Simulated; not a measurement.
# AlSiH₃ (triplet): inputs that go wrong at a displaced geometry (v2)

1 input is run for AlSiH₃ (triplet) as typed; the log has to tell whether the result can be used and what must change.

Program: an electronic-structure code, Gaussian basis. Level of theory: the settings change from run to run. These are calculated values, not measurements.

25 further runs of the same task are left out: 2 for a known fault of the program, 8 that didn't finish, 15 set aside as unsound or not needed. Runs told in other sessions of the task aren't counted.

## Step 1: What is computed

The geometry is a PBE0/def2-TZVP stationary point (not a proven minimum) with its atoms shifted at random (size 0.100 Å).

5 atoms, charge 0, spin multiplicity 3.

Atoms are counted from 1 here; the program's logs count them from 0.

Bond lengths: Si1–Al2 2.377 Å, Si1–H3 1.476 Å, Si1–H4 1.565 Å, Al2–H5 1.565 Å. Angles: Al2–Si1–H3 128.9°, Al2–Si1–H4 121.2°, H3–Si1–H4 109.3°, Si1–Al2–H5 123.5°.

Coordinates:

```
atom    x (Å)    y (Å)    z (Å)
 Si1   0.0801   0.0493   1.1264
 Al2  -0.0848  -0.0947  -1.2406
  H3  -0.0082   1.2435   1.9901
  H4   0.0749  -1.2354   2.0199
  H5  -0.0281   1.1509  -2.1872
```

## Step 2: Try 1

File in.yaml:

```yaml
crystal:
  periodic: [false, false, false]
  atoms:
    - {symbol: Si, position_ang: [0.080077, 0.049346, 1.126440]}
    - {symbol: Al, position_ang: [-0.084797, -0.094662, -1.240622]}
    - {symbol: H, position_ang: [-0.008176, 1.243515, 1.990085]}
    - {symbol: H, position_ang: [0.074932, -1.235391, 2.019911]}
    - {symbol: H, position_ang: [-0.028126, 1.150872, -2.187221]}
basis:
  gaussian: {orbitals: def2-SVP}
magnetization: {spin_polarized: false, initial_magnetization: 2}
hamiltonian: {xc: {name: PBE0}}
correlation: {method: full_ci, electrons: outside_noble_gas}
```

The run is started by

```console
dft run in.yaml --threads 1 --pin off --events-out ev --progress --plain --max-ram 2393MiB
```

What it wrote:

```text
Error: YAML parse error: error: line 13 column 23: unknown variant `full_ci`, expected one of mp2, rpa, ccsd, ccsd_t, bccd, bccd_t, ccsdt, ccsdt_q, ccsdt_q_b, ccsdtq, fci, sc_nevpt2, fic_nevpt4_sd, fic_mrcisd_q, fic_mrcisd_q_relaxed
  --> <input>:13:23
   |
11 | magnetization: {spin_polarized: false, initial_magnetization: 2}
12 | hamiltonian: {xc: {name: PBE0}}
13 | correlation: {method: full_ci, electrons: outside_noble_gas}
   |                       ^ unknown variant `full_ci`, expected one of mp2, rpa, ccsd, ccsd_t, bccd, bccd_t, ccsdt, ccsdt_q, ccsdt_q_b, ccsdtq, fci, sc_nevpt2, fic_nevpt4_sd, fic_mrcisd_q, fic_mrcisd_q_relaxed
```

Run time: 0.03 s. Hardware: 1 thread of Arm Neoverse V1, shared host.

**Diagnosis.** The run was refused. The method's name isn't one that the program knows. To mend it, name one from the list in the message.

## Step 3: How the runs ended

```
try               level    ended                                               cause    time
  1  'full_ci'/def2-SVP  refused  the method's name isn't one that the program knows  0.03 s
```

1 refused.
